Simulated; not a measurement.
Reaction: HO2 (SMILES [O]O, doublet) → HO2- (SMILES [O-]O) (an electron is taken up)
Each species at its own B3LYP-D3(BJ)/def2-TZVP minimum.

Total energies in hartree. Open shells are spin-unrestricted; no spin-orbit coupling. Cores are frozen in correlated methods. No relativity. The T1 diagnostic of HO2- ([O-]O, singlet) reaches 0.023 in the runs below, and that of the HO2 radical 0.035.

```csv
species,HF/aug-cc-pVTZ,CCSD(T)/aug-cc-pVTZ,HF/aug-cc-pVQZ,CCSD(T)/aug-cc-pVQZ,CCSDT(Q)/aug-cc-pVTZ
"1: HO2 (SMILES [O]O, doublet)",-150.23950,-150.72655,-150.24951,-150.76533,-150.72846
2: HO2- (SMILES [O-]O),-150.21773,-150.76346,-150.22689,-150.80311,-150.76528
```

Work out the adiabatic electron affinity (0 K, harmonic B3LYP-D3(BJ) zero-point energies), positive where energy is released in eV: take Hartree-Fock from aug-cc-pVQZ, extrapolate the CCSD(T) correlation energy as X^-3 (X = 3, 4), and add CCSDT(Q) - CCSD(T) in aug-cc-pVTZ. The further terms named in the bracket sum to +0.00124 hartree. 1 hartree = 27.211 eV.


Species 1: correlation (64·(-0.51582) - 27·(-0.48705))/37 = -0.53681; step -0.00191; E1 = -150.24951 + (-0.53681) + (-0.00191) = -150.78823
Species 2: correlation (64·(-0.57622) - 27·(-0.54573))/37 = -0.59847; step -0.00182; E2 = -150.22689 + (-0.59847) + (-0.00182) = -150.82718
+1·E1 -1·E2 +0.00124 = 0.04019 hartree = 1.09 eV.
